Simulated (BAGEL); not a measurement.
# triplet C3H2N2 at 3 levels

Aim: a comparison of 3 runs (UHF/3-21G, ROHF/6-31G*, ROHF/cc-pVDZ) of triplet C3H2N2. 

The calculation is run with BAGEL 1.2.2.

### 1 Starting point

The species is C3H2N2 (7 atoms), meant as a triplet with charge 0. SMILES of the parent species: `N#CC1=NC1`. Geometry: relaxed at GFN2-xTB. That shape belongs to the parent species and isn't relaxed for this state.

Bond lengths: N1–C2 1.149 Å, C2–C3 1.378 Å, C3–N4 1.262 Å, C3–C5 1.466 Å, N4–C5 1.481 Å, C5–H6 1.082 Å, C5–H7 1.082 Å. Some angles: N1–C2–C3 178.7°, C2–C3–N4 148.2°, C2–C3–C5 146.5°, N4–C3–C5 65.2°, C3–N4–C5 64.1°, C3–C5–N4 50.7°, C3–C5–H6 119.5°, C3–C5–H7 119.4°, N4–C5–H6 117.5°, N4–C5–H7 117.5°.

### 2 The energy at UHF/3-21G (density fitting with qzvpp-jkfit) (run 1)

Input file calc.json:

```json
{ "bagel": [

{
  "title": "molecule",
  "basis": "3-21g",
  "df_basis": "qzvpp-jkfit",
  "angstrom": true,
  "geometry": [
    { "atom": "N", "xyz": [    0.119930,   -2.270070,    1.571070 ] },
    { "atom": "C", "xyz": [    0.037570,   -1.437680,    0.784010 ] },
    { "atom": "C", "xyz": [   -0.056340,   -0.418140,   -0.137920 ] },
    { "atom": "N", "xyz": [   -0.251230,   -0.068610,   -1.334340 ] },
    { "atom": "C", "xyz": [    0.007880,    1.027580,   -0.373500 ] },
    { "atom": "H", "xyz": [    0.971630,    1.516600,   -0.420650 ] },
    { "atom": "H", "xyz": [   -0.829440,    1.650320,   -0.088680 ] }
  ]
},
{ "title": "uhf", "nopen": 2 },
{ "title": "print", "file": "orbitals.molden", "orbitals": true }

]}
```

On the command line:

```console
BAGEL_NUM_THREADS=1 BAGEL calc.json > calc.out
```

The log of the run:

```text
* using 1 threads per process

  ===============================================================
  ===============================================================

  *** Geometry ***

  { "atom" : "N", "xyz" : [      0.226635,     -4.289811,      2.968892 ] },
  { "atom" : "C", "xyz" : [      0.070997,     -2.716821,      1.481564 ] },
  { "atom" : "C", "xyz" : [     -0.106467,     -0.790170,     -0.260631 ] },
  { "atom" : "N", "xyz" : [     -0.474756,     -0.129654,     -2.521537 ] },
  { "atom" : "C", "xyz" : [      0.014891,      1.941845,     -0.705813 ] },
  { "atom" : "H", "xyz" : [      1.836115,      2.865959,     -0.794913 ] },
  { "atom" : "H", "xyz" : [     -1.567414,      3.118653,     -0.167581 ] },

  Number of auxiliary basis functions:      415

  Since a DF basis is specified, we compute 2- and 3-index integrals:
    o Being stored without compression. Storage requirement is 0.008 GB

  Number of basis functions:       49
  Number of electrons      :       34

    * METHOD: MOLECULE                             0.10

  *** Open-shell HF ***

  === Nuclear Repulsion ===
   132.2361054969

      * DIIS with orbital gradients will be used.

  === UHF iteration (3-21g) ===
      0       -221.94768758          0.05472766           0.03
      1       -222.03111025          0.05146575           0.03
      2       -222.05906475          0.04782071           0.03
      3       -222.15900059          0.00360029           0.03
      4       -222.16393680          0.00255510           0.03
      5       -222.16630759          0.00151747           0.03
      6       -222.16813861          0.00088270           0.03
      7       -222.16865205          0.00059580           0.03
      8       -222.16907398          0.00037081           0.03
      9       -222.16932793          0.00027714           0.03
[... 40 lines of this table left out ...]
     50       -222.16971886          0.00000003           0.04
     51       -222.16971886          0.00000003           0.04
     52       -222.16971886          0.00000002           0.04
     53       -222.16971886          0.00000001           0.04
    * SCF iteration converged.

    * S^2 (UHF) is 2.1792

    * Permanent dipole moment:
           (   -0.014793,    -1.632738,     0.576295) a.u.

    * METHOD: UHF                                  1.90

    * METHOD: PRINT                                0.00

  ===============================================================
```

Run time: 2.2 s. Hardware: 1 thread of Arm Neoverse V2, shared host.

### 3 The energy at ROHF/6-31G(d) (density fitting with qzvpp-jkfit, spherical functions) (run 2)

Input file input.json:

```json
{ "bagel" : [

{
  "title" : "molecule",
  "basis" : "6-31gs.json",
  "df_basis" : "qzvpp-jkfit",
  "angstrom" : true,
  "geometry" : [
    { "atom" : "N", "xyz" : [    0.119930,   -2.270070,    1.571070 ] },
    { "atom" : "C", "xyz" : [    0.037570,   -1.437680,    0.784010 ] },
    { "atom" : "C", "xyz" : [   -0.056340,   -0.418140,   -0.137920 ] },
    { "atom" : "N", "xyz" : [   -0.251230,   -0.068610,   -1.334340 ] },
    { "atom" : "C", "xyz" : [    0.007880,    1.027580,   -0.373500 ] },
    { "atom" : "H", "xyz" : [    0.971630,    1.516600,   -0.420650 ] },
    { "atom" : "H", "xyz" : [   -0.829440,    1.650320,   -0.088680 ] }
  ]
},
{ "title" : "rohf", "nopen" : 2 },
{ "title" : "print", "file" : "orbitals.molden", "orbitals" : true }

]}
```

The basis set 6-31G* is read from a file made from the Basis Set Exchange's data (not shown).

On the command line:

```console
BAGEL_NUM_THREADS=1 BAGEL input.json > input.out
```

The log of the run:

```text
* using 1 threads per process

  ===============================================================
  ===============================================================

  *** Geometry ***

  { "atom" : "N", "xyz" : [      0.226635,     -4.289811,      2.968892 ] },
  { "atom" : "C", "xyz" : [      0.070997,     -2.716821,      1.481564 ] },
  { "atom" : "C", "xyz" : [     -0.106467,     -0.790170,     -0.260631 ] },
  { "atom" : "N", "xyz" : [     -0.474756,     -0.129654,     -2.521537 ] },
  { "atom" : "C", "xyz" : [      0.014891,      1.941845,     -0.705813 ] },
  { "atom" : "H", "xyz" : [      1.836115,      2.865959,     -0.794913 ] },
  { "atom" : "H", "xyz" : [     -1.567414,      3.118653,     -0.167581 ] },

  Number of auxiliary basis functions:      415

  Since a DF basis is specified, we compute 2- and 3-index integrals:
    o Being stored without compression. Storage requirement is 0.018 GB

  Number of basis functions:       74
  Number of electrons      :       34

    * METHOD: MOLECULE                             0.13

  *** Open-shell HF ***

  === Nuclear Repulsion ===
   132.2361054969

      * DIIS with orbital gradients will be used.

  === ROHF iteration (6-31gs.json) ===
      0       -223.17200204          0.04635195           0.06
      1       -223.25487982          0.04444333           0.06
      2       -223.27752598          0.04092171           0.06
      3       -223.42155017          0.00276802           0.06
      4       -223.42408429          0.00157326           0.06
      5       -223.42520023          0.00099945           0.06
      6       -223.42598672          0.00070380           0.06
      7       -223.42642152          0.00043211           0.06
      8       -223.42661573          0.00027453           0.06
      9       -223.42680133          0.00019402           0.06
[... 72 lines of this table left out ...]
     82       -223.42693353          0.00000003           0.06
     83       -223.42693353          0.00000002           0.06
     84       -223.42693353          0.00000001           0.06
     85       -223.42693353          0.00000001           0.06
    * SCF iteration converged.

    * S^2 (ROHF) is 2.0000

    * Permanent dipole moment:
           (   -0.016129,    -1.801887,     0.642675) a.u.

    * METHOD: ROHF                                 5.18

    * METHOD: PRINT                                0.01

  ===============================================================
```

Run time: 5.7 s. Hardware: 1 thread of Arm Neoverse V2, shared host; peak memory 0.09 GiB.

### 4 The energy at ROHF/cc-pVDZ (density fitting with qzvpp-jkfit) (run 3)

Input file job.json:

```json
{ "bagel": [

{
  "title": "molecule",
  "basis": "cc-pvdz.json",
  "df_basis": "qzvpp-jkfit",
  "angstrom": "true",
  "geometry": [
    { "atom": "N", "xyz": [       0.119930,      -2.270070,       1.571070 ] },
    { "atom": "C", "xyz": [       0.037570,      -1.437680,       0.784010 ] },
    { "atom": "C", "xyz": [      -0.056340,      -0.418140,      -0.137920 ] },
    { "atom": "N", "xyz": [      -0.251230,      -0.068610,      -1.334340 ] },
    { "atom": "C", "xyz": [       0.007880,       1.027580,      -0.373500 ] },
    { "atom": "H", "xyz": [       0.971630,       1.516600,      -0.420650 ] },
    { "atom": "H", "xyz": [      -0.829440,       1.650320,      -0.088680 ] }
  ]
},

{ "title": "rohf", "nopen": 2 },

{ "title": "print", "file": "orbitals.molden", "orbitals": "true" }

]}
```

The basis set cc-pVDZ is read from a file made from the Basis Set Exchange's data (not shown).

On the command line:

```console
BAGEL_NUM_THREADS=1 BAGEL job.json > job.out
```

The log of the run:

```text
* using 1 threads per process

  ===============================================================
  ===============================================================

  *** Geometry ***

  { "atom" : "N", "xyz" : [      0.226635,     -4.289811,      2.968892 ] },
  { "atom" : "C", "xyz" : [      0.070997,     -2.716821,      1.481564 ] },
  { "atom" : "C", "xyz" : [     -0.106467,     -0.790170,     -0.260631 ] },
  { "atom" : "N", "xyz" : [     -0.474756,     -0.129654,     -2.521537 ] },
  { "atom" : "C", "xyz" : [      0.014891,      1.941845,     -0.705813 ] },
  { "atom" : "H", "xyz" : [      1.836115,      2.865959,     -0.794913 ] },
  { "atom" : "H", "xyz" : [     -1.567414,      3.118653,     -0.167581 ] },

  Number of auxiliary basis functions:      415

  Since a DF basis is specified, we compute 2- and 3-index integrals:
    o Being stored without compression. Storage requirement is 0.021 GB

  Number of basis functions:       80
  Number of electrons      :       34

    * METHOD: MOLECULE                             0.14

  *** Open-shell HF ***

  === Nuclear Repulsion ===
   132.2361054969

      * DIIS with orbital gradients will be used.

  === ROHF iteration (cc-pvdz.json) ===
      0       -223.22736572          0.03363392           0.06
      1       -223.30942173          0.03375124           0.06
      2       -223.32682951          0.03022724           0.06
      3       -223.43993399          0.00265277           0.06
      4       -223.44255165          0.00128640           0.06
      5       -223.44366967          0.00086217           0.06
      6       -223.44435557          0.00061175           0.06
      7       -223.44473445          0.00034935           0.06
      8       -223.44491604          0.00023461           0.07
      9       -223.44506892          0.00016374           0.06
[... 39 lines of this table left out ...]
     49       -223.44517374          0.00000001           0.07
     50       -223.44517374          0.00000001           0.07
     51       -223.44517374          0.00000001           0.06
     52       -223.44517374          0.00000001           0.06
    * SCF iteration converged.

    * S^2 (ROHF) is 2.0000

    * Permanent dipole moment:
           (   -0.010203,    -1.776478,     0.664337) a.u.

    * METHOD: ROHF                                 3.54

    * METHOD: PRINT                                0.01

  ===============================================================
```

Wall time 3.9 s (1 thread of Arm Neoverse V2, shared host); peak memory 0.096 GiB.

### 5 All runs side by side

```csv
run,level,energy (Eh),dipole moment (D),⟨S²⟩,wall time
1,UHF/3-21G (density fitting with qzvpp-jkfit),-222.169719,4.40,2.179,2.2 s
2,"ROHF/6-31G* (density fitting with qzvpp-jkfit, spherical functions)",-223.426934,4.86,2.000,5.7 s
3,ROHF/cc-pVDZ (density fitting with qzvpp-jkfit),-223.445174,4.82,2.000,3.9 s
```

### 6 Results

| quantity | value |
| --- | --- |
| run 3: total energy | -223.44517 Eh |
| run 3: dipole moment | 4.82 D |
| run 3: ⟨S²⟩ | 2.000 |

The dipole moment (its size) runs from 4.40 D (UHF/3-21G) to 4.86 D (ROHF/6-31G*). The two ends differ in method and basis. Spin contamination of the reference: run 1 ⟨S²⟩ = 2.18. All runs together took 12 s, the longest 5.7 s.
